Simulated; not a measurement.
`C/C=C(\F)C=S` + CH₃SH → `C/C=C(\F)SC` + `C=S`  (substitution at a C–C bond)

Calculated with an electronic-structure code (gas phase, PBE0-D4/def2-TZVP geometries, no zero-point term in ΔE). CCSD(T)/CBS adds triple-zeta CCSD(T) − MP2 to the extrapolated MP2 energy (def2 sets, frozen cores). This one scheme is used for every species. Double bonds are as drawn, so ΔE can hold a change between cis and trans. Each species was taken in one conformer, which may not be the lowest.

```
       species  CCSD/def2-TZVPP energy (Eh)
`C/C=C(\F)C=S`                   -652.52206
         CH₃SH                   -438.14958
 `C/C=C(\F)SC`                   -653.74556
         `C=S`                   -436.91272
```

**Question.** Work out ΔE.

**Answer.** ΔE = (-653.74556) + (-436.91272) − (-652.52206) − (-438.14958) = 0.01336 Eh = +0.36 eV. CCSD(T)/CBS gives +0.36 eV.

Largest T1 diagnostic among the species: 0.016.

In def2-TZVPP, CCSD(T) changes the Hartree–Fock value by −0.04 eV (the triples alone add +0.01 eV) and MP2 changes it by −0.04 eV.

Wall-clock times of runs on species here: PBE0-D4/def2-TZVP relaxation (4 runs), 2.7 to 23 s each. They ran on 2 to 4 threads of various AMD EPYC, Arm Neoverse and Intel Xeon processors, plus one NVIDIA H100 GPU for one of the runs. Shared hosts and GPUs; development build.
